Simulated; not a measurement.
The first iterations of a band of AlClFH (4 atoms, charge 0, multiplicity 1).

These are results of RKS PBE-D4/def2-SVP, not measurements.

```json
{
 "movable images": "7",
 "climbing image": "yes",
 "spring": "5.0 eV/Å²",
 "optimiser": "quadratic models (default)",
 "start path": "through a guess of the saddle point",
 "force threshold": "0.03 eV/Å",
 "iteration limit": "60",
 "end points": "relaxed"
}
```

First end point:

```xyz
4
Properties=species:S:1:pos:R:3
Al 0.336 0.000 0.247
H 0.338 0.000 1.823
F 1.787 0.000 -0.584
Cl -1.429 0.000 -0.891
```

Last end point:

```xyz
4
Properties=species:S:1:pos:R:3
Al -0.883 0.000 0.634
H 1.731 0.000 1.183
F 1.489 0.000 0.272
Cl -1.305 0.000 -1.493
```

| iteration | highest image above the first end (eV) | largest band force component (eV/Å) |
| --- | --- | --- |
| 1 | 3.293 | 2.492 |
| 2 | 3.045 | 1.276 |
| 3 | 2.824 | 0.882 |

Q: Does the band converge within its limit, and where does its top end?

A: It converged. It ended after 9 iterations with the highest image 2.766 eV above the first end. A vibrational analysis at the climbing image gives one clearly imaginary mode, 1080i cm⁻¹: a first-order saddle point. The orbitals stay closed-shell, which can raise the energy where a bond breaks towards radicals; this wasn't checked here.

Time of the run: 33 s on 1 thread of Intel(R) Xeon(R) 6975P-C (Granite Rapids) (shared host), peak memory 0.12 GiB.
